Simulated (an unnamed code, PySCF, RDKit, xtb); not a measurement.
# Solving CH4FN, step by step, part 2 of 2

Only the formula CH4FN is given. Aim: find the structure of lowest free energy at 298.15 K, then its properties.

xtb, the unnamed code and PySCF; isolated molecules.

## Step 13: Frequencies after a tight-binding relaxation (GFN2-xTB)

Contents of start.xyz:

```xyz
7
c016a
C     -0.725306     1.016114     0.830326
F      0.615811     0.553018     0.938888
N     -1.377385     1.148292     2.069078
H     -0.947186     1.835016     2.673612
H     -1.478330     0.270786     2.560930
H     -1.239608     0.286670     0.205093
H     -0.664504     1.980769     0.327091
```

Run with:

```
$ xtb start.xyz --gfn 2 --ohess tight
```

Standard output, cut to the lines that bear on the results:

```text
* xtb version 6.7.1
[...]
          :  # basis functions                  16          :
[...]
          :  # electrons                        20          :
[...]
          :  Hamiltonian                  GFN2-xTB          :
[...]
          :  net charge                          0          :
          :  unpaired electrons                  0          :
[...]
   *** convergence criteria satisfied after 9 iterations ***
[...]
   *** GEOMETRY OPTIMIZATION CONVERGED AFTER 6 ITERATIONS ***
[...]
   *** convergence criteria satisfied after 3 iterations ***
[...]
         ::                     SUMMARY                     ::
         :::::::::::::::::::::::::::::::::::::::::::::::::::::
         :: total energy             -11.822216078311 Eh    ::
         :: gradient norm              0.000140803259 Eh/a0 ::
         :: HOMO-LUMO gap             11.622809580645 eV    ::
         ::.................................................::
         :: SCC energy               -11.913177141456 Eh    ::
         :: -> isotropic ES            0.026693321170 Eh    ::
         :: -> anisotropic ES          0.001104191276 Eh    ::
         :: -> anisotropic XC          0.001895929461 Eh    ::
         :: -> dispersion             -0.001806857904 Eh    ::
         :: repulsion energy           0.090961063146 Eh    ::
         :: add. restraining           0.000000000000 Eh    ::
         :: total charge              -0.000000000000 e     ::
         :::::::::::::::::::::::::::::::::::::::::::::::::::::
[...]
        10        2.0000           -0.4092235             -11.1355 (HOMO)
        11                          0.0179069               0.4873 (LUMO)
[...]
     #   Z          covCN         q      C6AA      α(0)
     1   6          3.538     0.176    18.772     6.354
     2   9          0.782    -0.289    12.195     4.125
     3   7          2.630    -0.329    28.476     7.925
     4   1          0.860     0.165     1.306     1.790
     5   1          0.860     0.165     1.306     1.790
     6   1          0.924     0.057     2.239     2.340
     7   1          0.924     0.057     2.239     2.340
[...]
          | TOTAL ENERGY              -11.822216078311 Eh   |
          | TOTAL ENTHALPY            -11.762529860184 Eh   |
          | TOTAL FREE ENERGY         -11.792037494949 Eh   |
          | GRADIENT NORM               0.000140803516 Eh/α |
[...]
```

## Step 14: Electronic excitations (TD-B3LYP/def2-SVPD)

An in-house driver calls PySCF's response routines at TD-B3LYP/def2-SVPD; it has no typed input.

Standard output:

```text
coarse grid: 5720 points
cycle   1  E = -194.9074156906  dE =  1.589e-01  |g| = 5.110e-01  |ddm| = 3.080e+00
cycle   2  E = -194.8470672597  dE =  6.035e-02  |g| = 8.036e-01  |ddm| = 1.866e+00
cycle   3  E = -194.9551282626  dE = -1.081e-01  |g| = 6.410e-02  |ddm| = 9.358e-01
cycle   4  E = -194.9556667709  dE = -5.385e-04  |g| = 3.476e-02  |ddm| = 1.517e-01
cycle   5  E = -194.9559046670  dE = -2.379e-04  |g| = 4.351e-03  |ddm| = 5.971e-02
cycle   6  E = -194.9559086323  dE = -3.965e-06  |g| = 7.266e-04  |ddm| = 5.653e-03
final grid: 55296 points
cycle   7  E = -194.9796193654  dE = -1.697e-05  |g| = 5.402e-03  |ddm| = 4.086e-02
cycle   8  E = -194.9796107287  dE =  8.637e-06  |g| = 8.792e-03  |ddm| = 1.940e-02
cycle   9  E = -194.9796250954  dE = -1.437e-05  |g| = 6.251e-04  |ddm| = 1.032e-02
cycle  10  E = -194.9796251721  dE = -7.673e-08  |g| = 1.620e-04  |ddm| = 7.698e-04
cycle  11  E = -194.9796251770  dE = -4.957e-09  |g| = 3.130e-05  |ddm| = 2.825e-04
cycle  12  E = -194.9796251772  dE = -1.350e-10  |g| = 1.824e-05  |ddm| = 5.667e-05
converged SCF energy = -194.9796251772

Static polarisability (au): isotropic 25.748, principal 23.869 24.889 28.487

Singlet excitations
state   eV       nm        f      main configurations
  1   7.0998    174.6   0.04025   H->L 0.98
  2   8.1075    152.9   0.02011   H->L+1 0.98
  3   8.3285    148.9   0.00761   H->L+2 0.98
  4   8.8499    140.1   0.00163   H-1->L 0.99
  5   9.1826    135.0   0.09047   H->L+3 0.95
  6   9.7003    127.8   0.00953   H-2->L 0.95
  7   9.7302    127.4   0.02404   H-1->L+1 0.95
  8   9.9110    125.1   0.00357   H->L+4 0.99

Triplet excitations (Tamm-Dancoff, eV): 6.7931 7.9141 8.1119
```

The roots found:

| excited state | energy (eV) | strength |
| --- | --- | --- |
| 1 | 7.100 | 0.0403 |
| 2 | 8.107 | 0.0201 |
| 3 | 8.329 | 0.0076 |
| 4 | 8.850 | 0.0016 |
| 5 | 9.183 | 0.0905 |
| 6 | 9.700 | 0.0095 |
| 7 | 9.730 | 0.0240 |
| 8 | 9.911 | 0.0036 |

## Step 15: NMR shieldings (GIAO PBE0/pcSseg-1)

An in-house driver calls PySCF's response routines at GIAO PBE0/pcSseg-1; it has no typed input.

Standard output:

```text
coarse grid: 5720 points
cycle   1  E = -194.8105828283  dE =  1.870e-01  |g| = 5.286e-01  |ddm| = 2.046e+00
cycle   2  E = -194.7768098168  dE =  3.377e-02  |g| = 7.347e-01  |ddm| = 7.091e-01
cycle   3  E = -194.8577783381  dE = -8.097e-02  |g| = 5.204e-02  |ddm| = 4.024e-01
cycle   4  E = -194.8581308396  dE = -3.525e-04  |g| = 2.927e-02  |ddm| = 4.381e-02
cycle   5  E = -194.8582892365  dE = -1.584e-04  |g| = 4.525e-03  |ddm| = 1.890e-02
cycle   6  E = -194.8582931062  dE = -3.870e-06  |g| = 1.243e-03  |ddm| = 3.245e-03
final grid: 55296 points
cycle   7  E = -194.8793977431  dE = -1.766e-05  |g| = 6.786e-03  |ddm| = 1.248e-02
cycle   8  E = -194.8793893690  dE =  8.374e-06  |g| = 9.817e-03  |ddm| = 9.389e-03
cycle   9  E = -194.8794068748  dE = -1.751e-05  |g| = 7.549e-04  |ddm| = 5.361e-03
cycle  10  E = -194.8794069689  dE = -9.402e-08  |g| = 1.689e-04  |ddm| = 5.774e-04
cycle  11  E = -194.8794069731  dE = -4.192e-09  |g| = 3.517e-05  |ddm| = 1.005e-04
cycle  12  E = -194.8794069732  dE = -1.916e-10  |g| = 1.686e-05  |ddm| = 2.692e-05
converged SCF energy = -194.8794069732

GIAO shielding tensors (ppm)
atom      isotropic    diamagn.    paramagn.     s11        s22        s33       span
  0 C       93.399     241.050    -147.651     48.661     85.100    146.435     97.774
  1 F      329.133     477.937    -148.805    223.404    342.614    421.380    197.977
  2 N      207.947     315.070    -107.123    179.687    204.243    239.912     60.225
  3 H       29.666      28.781       0.885     24.126     26.664     38.209     14.082
  4 H       29.666      30.669      -1.003     24.126     26.664     38.209     14.083
  5 H       26.553      29.834      -3.281     21.533     27.245     30.882      9.349
  6 H       26.553      28.537      -1.983     21.533     27.245     30.882      9.349
```

Isotropic shieldings, averaged over atoms that the bond graph makes equivalent (absolute, not shifts):

| atoms | shielding (ppm) |
| --- | --- |
| C1 | 93.4 |
| F2 | 329.1 |
| N3 | 207.9 |
| H4, H5 | 29.67 |
| H6, H7 | 26.55 |

## Step 16: The cation at the same geometry (PBE0/def2-TZVPD)

Contents of input.yaml:

```yaml
crystal:
  periodic: [false, false, false]
  atoms:
    - {symbol: C, position_ang: [-0.725306, 1.016114, 0.830326]}
    - {symbol: F, position_ang: [0.615811, 0.553018, 0.938888]}
    - {symbol: "N", position_ang: [-1.377385, 1.148292, 2.069078]}
    - {symbol: H, position_ang: [-0.947186, 1.835016, 2.673612]}
    - {symbol: H, position_ang: [-1.478330, 0.270786, 2.560930]}
    - {symbol: H, position_ang: [-1.239608, 0.286670, 0.205093]}
    - {symbol: H, position_ang: [-0.664504, 1.980769, 0.327091]}
basis:
  gaussian:
    orbitals: def2-TZVPD
total_charge: 1
magnetization:
  spin_polarized: true
  initial_magnetization: 1
hamiltonian:
  xc: {name: PBE0}
```

Run with:

```
$ dft run input.yaml --threads 2 --pin off --max-ram 4350MiB --events-out events.jsonl --progress --plain --runs-dir runs
```

Standard output:

```text
Warning: RAYON_NUM_THREADS=2 ignored (pool sized by the plan → 2); use --threads N
[... 2 set-up lines as earlier in the session ...]
  parameter a = 0.25
  parameter kappa = 0.804
  parameter beta = 0.06672455060314922
  exchange = (1 - a)*pbe_x(kappa = kappa, mu = beta*pi^2/3) + a*exact_x
  correlation = pbe_c(beta = beta)
754 factors; their error is unknown
mean field evaluation 1: about -5287.8046 eV, gradient 4.7e1 eV
mean field evaluation 2: about -5276.4300 eV, gradient 7.4e1 eV
mean field evaluation 4: about -5295.0393 eV, gradient 2.6e0 eV
mean field evaluation 8: about -5295.0804 eV, gradient 1.8e-1 eV
mean field evaluation 16: about -5295.0760 eV, gradient 2.3e-4 eV
mean field -5295.07601797 eV, -194.5904545288 hartree, gradient 1.9e-5 eV, S^2 0.755975; 2 other end points of the search recorded, 0 dependent functions left out
reference -5295.07604638 eV, -194.5904555732 hartree; 13, 12 occupied and 137, 138 virtual orbitals, 754 factors
Total energy: -5295.07604638 eV, -194.5904555732 hartree
```

It took 3.6 s on 2 threads of Arm Neoverse V1, shared host.

Difference from the parent: 10.70 eV.

## Step 17: The anion at the same geometry (PBE0/def2-TZVPD)

Contents of input.yaml:

```yaml
crystal:
  periodic: [false, false, false]
  atoms:
    - symbol: C
      position_ang: [-0.725306, 1.016114, 0.830326]
    - symbol: F
      position_ang: [0.615811, 0.553018, 0.938888]
    - symbol: N
      position_ang: [-1.377385, 1.148292, 2.069078]
    - symbol: H
      position_ang: [-0.947186, 1.835016, 2.673612]
    - symbol: H
      position_ang: [-1.478330, 0.270786, 2.560930]
    - symbol: H
      position_ang: [-1.239608, 0.286670, 0.205093]
    - symbol: H
      position_ang: [-0.664504, 1.980769, 0.327091]
basis:
  gaussian: {orbitals: def2-TZVPD}
total_charge: -1
scf: {lower_state_search: off}
hamiltonian: {xc: {name: PBE0}}
magnetization: {spin_polarized: true, initial_magnetization: 1}
```

Run with:

```
$ dft run input.yaml --threads 2 --pin off --max-ram 4350MiB --events-out events.jsonl --progress --plain --runs-dir runs
```

Standard output, cut to the lines that bear on the results:

```text
Warning: RAYON_NUM_THREADS=2 ignored (pool sized by the plan → 2); use --threads N
[... 2 set-up lines as earlier in the session ...]
[...]
754 factors; their error is unknown
[...]
a density is far from that of the atoms, so the factors are made again for it
1074 factors; integrals over basis functions are off by at most 1.1e-3 eV
mean field -5304.33529151 eV, -194.9307265552 hartree, gradient 6.5e-6 eV, S^2 0.750222; 0 other end points of the search recorded, 0 dependent functions left out
reference -5304.33532132 eV, -194.9307276508 hartree; 14, 13 occupied and 136, 137 virtual orbitals, 1074 factors
Total energy: -5304.33532132 eV, -194.9307276508 hartree
Checks for a lower state left out: stability, starts, cluster_reference, orbital_swaps, neighbouring_geometries, increment
```

Wall time 4.8 s (2 threads of Arm Neoverse V1, shared host).

Parent less the species with the added electron: -1.44 eV. The extra electron isn't bound at this geometry, so the number measures the basis, not the molecule.

## Step 18: The triplet at the same geometry (PBE0/def2-TZVPD)

Contents of input.yaml:

```yaml
crystal:
  periodic: [false, false, false]
  atoms:
    - {symbol: C, position_ang: [-0.725306, 1.016114, 0.830326]}
    - {symbol: F, position_ang: [0.615811, 0.553018, 0.938888]}
    - {symbol: "N", position_ang: [-1.377385, 1.148292, 2.069078]}
    - {symbol: H, position_ang: [-0.947186, 1.835016, 2.673612]}
    - {symbol: H, position_ang: [-1.478330, 0.270786, 2.560930]}
    - {symbol: H, position_ang: [-1.239608, 0.286670, 0.205093]}
    - {symbol: H, position_ang: [-0.664504, 1.980769, 0.327091]}
basis:
  gaussian:
    orbitals: def2-TZVPD
magnetization:
  spin_polarized: true
  initial_magnetization: 2
hamiltonian:
  xc: {name: PBE0}
```

Run with:

```
$ dft run input.yaml --threads 2 --pin off --max-ram 4350MiB --events-out events.jsonl --progress --plain --runs-dir runs
```

Standard output, cut to the lines that bear on the results:

```text
Warning: RAYON_NUM_THREADS=2 ignored (pool sized by the plan → 2); use --threads N
[... 7 set-up lines as earlier in the session ...]
754 factors; their error is unknown
mean field evaluation 1: about -5289.7462 eV, gradient 4.0e1 eV
mean field evaluation 2: about -5272.4509 eV, gradient 7.2e1 eV
mean field evaluation 4: about -5295.5504 eV, gradient 2.5e1 eV
mean field evaluation 8: about -5299.0888 eV, gradient 1.2e0 eV
mean field evaluation 16: about -5299.0904 eV, gradient 1.8e-3 eV
mean field -5299.09041619 eV, -194.7379809423 hartree, gradient 3.0e-5 eV, S^2 2.004455; 0 other end points of the search recorded, 0 dependent functions left out
reference -5299.09045198 eV, -194.7379822576 hartree; 14, 12 occupied and 136, 138 virtual orbitals, 754 factors
Total energy: -5299.09045198 eV, -194.7379822576 hartree
```

Wall time 3.3 s (2 threads of Arm Neoverse V1, shared host).

It lies 6.69 eV above the singlet.

## Step 19: Stability of the closed-shell solution (PBE0/def2-SVP)

Contents of job.py:

```python
from pyscf import gto, dft

mol = gto.Mole()
mol.atom = '''
C     -0.725306     1.016114     0.830326
F      0.615811     0.553018     0.938888
N     -1.377385     1.148292     2.069078
H     -0.947186     1.835016     2.673612
H     -1.478330     0.270786     2.560930
H     -1.239608     0.286670     0.205093
H     -0.664504     1.980769     0.327091
'''
mol.basis = 'def2-svp'
mol.max_memory = 3100
mol.spin = 0
mol.verbose = 3
mol.build()

calc0 = dft.RKS(mol)
calc0.xc = 'pbe0'
calc0 = calc0.density_fit(auxbasis='def2-universal-jkfit')
calc0.max_cycle = 100
calc0.grids.level = 3
calc0.kernel()
if not calc0.converged:
    calc0 = calc0.newton().run(calc0.mo_coeff, calc0.mo_occ)

etot = calc0.e_tot
print('E(%s) = %.9f' % ('PBE0', etot))
mo_i, mo_e, stable_i, stable_e = calc0.stability(internal=True, external=True, return_status=True)
print('stable: internal', stable_i, 'external', stable_e)
```

Run with:

```
$ OMP_NUM_THREADS=2 python job.py
```

Standard output:

```text
converged SCF energy = -194.747118067239
E(PBE0) = -194.747118067
<class 'pyscf.df.df_jk.DFRKS'> wavefunction is stable in the internal stability analysis
<class 'pyscf.df.df_jk.DFRKS'> wavefunction is stable in the real -> complex stability analysis
<class 'pyscf.df.df_jk.DFRKS'> wavefunction is stable in the RHF/RKS -> UHF/UKS stability analysis
stable: internal True external True
```

## Step 20: Summary of results

The summary covers parts 1 to 2.

```
                                                     quantity                                                                  value
                                       lowest structure found                                                       NCF, singlet, Cs
                                                next finalist                       [NH3+][CH-]F, singlet, 67.6 kcal/mol higher in G
                    share at equilibrium, among the finalists                                                                100.0 %
                                                       funnel  2 starts, 2 minima at GFN2-xTB, 4 screening runs, 3 relaxed, 3 ranked
harmonic wavenumbers, lowest and highest (B3LYP-D4/def2-TZVP)                                                      425 and 3605 cm⁻¹
                          rotational constants, same geometry                                             1.369, 0.3219, 0.2873 cm⁻¹
                              dipole moment (PBE0/def2-TZVPD)                                                                 1.29 D
                                HOMO energy (PBE0/def2-TZVPD)                                                               -8.05 eV
                                LUMO energy (PBE0/def2-TZVPD)                                                                0.38 eV
                              HOMO–LUMO gap (PBE0/def2-TZVPD)                                                                8.43 eV
                       lowest excitation (TD-B3LYP/def2-SVPD)                                                    7.10 eV (f = 0.040)
                 strongest of the states computed, same level                                                    9.18 eV (f = 0.090)
          lowest triplet excitation, same level, Tamm-Dancoff                                                                6.79 eV
                                   vertical ionisation energy                                                               10.70 eV
                                   vertical electron affinity                     -1.44 eV (unbound: the value depends on the basis)
                                vertical triplet less singlet                                                               +6.69 eV
```

The search ends on `NCF`. The margin of 67.6 kcal/mol over the next finalist is beyond the usual error of the last level; it says nothing of structures that weren't ranked. r2SCAN-D4/def2-SVP, B3LYP-D4/def2-TZVP, HF/def2-TZVPP and MP2/def2-TZVPP already put its bonding pattern lowest among the structures in one piece. Lowest found is not proven lowest: the search is finite, and each finalist counts with one conformer. Patterns outside the rules of the enumeration were met only by chance.
